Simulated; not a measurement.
A made-up structure of C2H3NS, closed shell:

```
7
angstrom
C -1.0045 0.4069 -0.3786
N -0.0186 0.9687 0.2099
C 0.7839 -0.2372 0.3136
S -0.5086 -1.2656 -0.5239
H -1.0965 -2.4445 -0.1860
H 0.9651 -0.5520 1.3416
H 1.7130 -0.1916 -0.2551
```

It is relaxed with PBE-D4/def2-SVP and then PBE0-D4/def2-TZVP. Atoms count as bonded within 1.22 times the sum of their covalent radii (H–H: 0.88 Å). The end point is not checked to be a true minimum.

Problem. Does its bonding change? (A judgement: the text doesn't fix the answer.)

Solution. Computed: Yes. Formed: none; broken: C1–S4.

Where it ends: The first stage lowers the energy by 4.00 eV in 15 steps. It ends as C₂H₃NS ([C][N][CH2][SH]):
C1  (-1.045, 1.506, 0.025)
N2  (-0.281, 0.627, 0.080)
C3  (0.623, -0.449, 0.160)
S4  (0.093, -1.927, -0.737)
H5  (-0.931, -2.226, 0.077)
H6  (0.802, -0.688, 1.208)
H7  (1.572, -0.157, -0.291)
(Å)

Labels in which every atom is bracketed show which atoms are joined, not bond orders.

For scale, one of the runs: PBE0-D4/def2-TZVP relaxation, 148 basis functions, launched by `dft run in.yaml --threads 2 --pin off --events-out ev --progress --plain --max-ram 4352MiB`. Hardware: 2 CPU threads of an Arm Neoverse V1, shared host. Wall time about 26 s.
